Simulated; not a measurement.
Rock-salt YN

Computed with B3LYP (VWN-RPA form) (PAW).

Run with plane-wave cutoff 460 eV, 10×10×10 k mesh, Fermi–Dirac smearing 0.01 eV, scalar-relativistic PAW data made under PBE.

Cell: measured lattice: a = 4.8770 Å, b = 4.8770 Å, c = 4.8770 Å, α = 90.00°, β = 90.00°, γ = 90.00°.

```json
{
 "band_gap": "1.56 eV (on the SCF k mesh)",
 "smallest_direct_gap_on_the_k_points_sampled": "1.99 eV",
 "direct gap at Γ": "4.67 eV"
}
```

Note: cell and atoms aren't relaxed at this level (pressure 5.0 GPa).

Spin–orbit coupling is not included.

Computed values are for the static lattice.

Cost on a shared machine: very roughly 100 core-seconds.
